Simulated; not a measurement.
Reactions of tert-butanol (`CC(C)(C)O`).

Gas-phase electronic energies from the program, PBE0-D4/def2-TZVP geometries. CCSD(T)/CBS is the MP2 limit (def2-TZVPP, def2-QZVPP) plus CCSD(T) − MP2 in def2-TZVPP, frozen cores. This one scheme is used for every species, atoms too. DFT in def2-TZVPP. Open shells (•) are unrestricted, without spin–orbit coupling. Spin–orbit coupling would lower the free atoms: a little for C, O. Each species was taken in one conformer, which may not be the lowest.

```
                             reaction  CCSD(T)/CBS(def2) (eV)
        `CC(C)(C)O` → H₂O + `C=C(C)C`                    0.68
`CC(C)(C)O` + H–F → `CC(C)(O)F` + CH₄                   -0.06
`CC(C)(C)O` + H–F → `CC(C)(C)F` + H₂O                   -0.12
                `CC(C)(C)O` → `CCOCC`                    0.66
  `CC(C)(C)O` → `C[C](C)C`• + `[OH]`•                    4.42
      `CC(C)(C)O` → 4 C• + 10 H• + O•                       ?
                `CC(C)(C)O` → `CCCOC`                       ?
`CC(C)(C)O` + NH₃ → `CC(C)(C)N` + H₂O                   -0.06
```

(1) Fill in the missing values. (Estimate.)

Largest T1 diagnostic: 0.011, for `C[C](C)C`•.

Answers

(1) The calculation gave: `CC(C)(C)O` → 4 C• + 10 H• + O•: +61.03 eV; `CC(C)(C)O` → `CCCOC`: +0.75 eV.

Wall-clock times of runs on species here (2 to 16 atoms): PBE0-D4/def2-TZVPP single point (13 runs), 0.15 to 6.5 s each; CCSD(T)/def2-TZVPP single point (13 runs), 0.25 s to 17 min each. They ran on 2 to 4 threads of various AMD EPYC, Arm Neoverse and Intel Xeon processors (where recorded). Some hosts were shared with other jobs. The program was a development build.
